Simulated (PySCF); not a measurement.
Input of a run (PBE0-D3(BJ)/def2-SVP geometry optimisation, gas phase (PySCF 2.14.0)), started from GFN2-xTB:
```
{"job": {"xc": "PBE0", "basis": "def2-SVP", "d3": "d3bj", "grid": 1, "shake": 0.01, "kind": "geom"}, "charge": 0, "multiplicity": 1}
O     -1.128870    -1.105540    -0.769710
C     -0.735850    -0.170110    -0.168280
F     -1.551620     0.771990     0.347860
C      0.764180     0.167750     0.156490
O      1.147460     1.073040     0.757340
F      1.528860    -0.767140    -0.368360
```

Output (energies in Eh, forces in Eh/bohr):
```
step   0  E = -425.58570290  max force = 0.040960
step   1  E = -425.58452526  max force = 0.021696
step   2  E = -425.58742309  max force = 0.011021
step   3  E = -425.58821519  max force = 0.007115
step   4  E = -425.58827953  max force = 0.009059
step   5  E = -425.58859656  max force = 0.000810
step   6  E = -425.58861095  max force = 0.000316
optimisation converged
```

Problem. Summarise the run.

Solution. The energy falls by 1.8 kcal/mol over 7 energy and gradient evaluations, the largest force component goes from 0.0410 to 3.2e-04 Eh/bohr, and the atoms move by 0.026 Å rms after alignment. The bond that changes most is C2–C4 (both ends acyl halide carbon), which shortens by 0.042 Å. Bonds longer at the end by more than 0.005 Å: 1 of 5; shorter: 2. The energy rose by more than 1e-6 Eh at step 1.

Problem. What are the final bond lengths?

Solution. O1=C2 1.178 Å, C2–F3 1.316 Å, C2–C4 1.530 Å, C4=O5 1.178 Å, C4–F6 1.316 Å. Numbering counts from 1 in the input's order; the species is oxalyl fluoride (`FC(C(F)=O)=O`).

The run used 84 basis functions and 56 SCF cycles in all.

Not checked by PBE0-D3(BJ)/def2-SVP frequencies. One conformer, not necessarily the lowest.

The values belong to the conformer `[O:1]=[C:2]([F:3])[C:4](=[O:5])[F:6]`: O1–C2–C4–O5 -179°.

Cost: the PBE0-D3(BJ)/def2-SVP geometry optimisation behind this (6 atoms in its input) needed 12 s (wall time) on one thread of AMD EPYC 7R43, with a peak memory of 0.36 GiB. The host was shared, so the time is rough.
